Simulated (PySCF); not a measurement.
Homolysis of single bonds, series ethynyl-X. Isolated molecules, 0 K electronic values unless said otherwise. One relaxed conformer stands for each flexible species; it need not be the lowest. Strings in code marks are SMILES.

Computed with PBE-D3(BJ)/def2-TZVP in PySCF. 

| species | dipole moment (D) |
|---|---|
| whole molecule (`C#C`) | 0.00 |
| whole molecule (`C#CCC`) | 0.86 |
| whole molecule (`C(#C)OC`) | 2.01 |
| radical fragment (`[C]#N`) | [?] |

Problem. What belongs in the gaps?

Solution. 
- radical fragment (`[C]#N`), dipole moment (D): 1.13
